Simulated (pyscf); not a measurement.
Elementary routes open to methanol (H₃C–OH) + methyl (CH₃•) in the gas phase (doublet surface):
A. methoxy (H₃C–O•) + methane (CH₄) (H–O broken; C–H formed)
B. ethane (H₃C–CH₃) + hydroxyl (OH•) (C–O broken; C–C formed)

Structures and frequencies: ωB97X-D3(BJ)/def2-SVP in PySCF. Correlated levels are frozen-core, on RHF or UHF. ΔMP2 is the change of the MP2 total energy from the triple- to the quadruple-zeta basis.

Problem. Rank the routes by free-energy barrier at 1200 K, lowest first, for CCSD(T)/def2-TZVPP + ΔMP2(QZVPP) energies (ideal gas, 1 atm, RRHO with modes under 100 cm⁻¹ raised to 100, one conformer, R ln 2 for chiral ones without a mode under 150 cm⁻¹).

Solution. A (2.05 eV), B (3.46 eV)

Route A is the fastest of these, ahead of the next by 1.41 eV. The most stable products are those of A (ΔG = +0.19 eV), so kinetics and thermodynamics agree. At 298 K A is still the fastest. Only these routes are compared; each barrier is that of the saddle found, and lower ones may exist. The CCSD(T) − MP2 part came from the unnamed code, without density fitting, on the same reference. A UHF reference is spin-contaminated (<S²> up to 0.90), which harms MP2 most. Left out: orbital degeneracy and the spin-orbit lowering of OH. The orbital near-degeneracy of the XH₃O or XH₃S radical is left out.
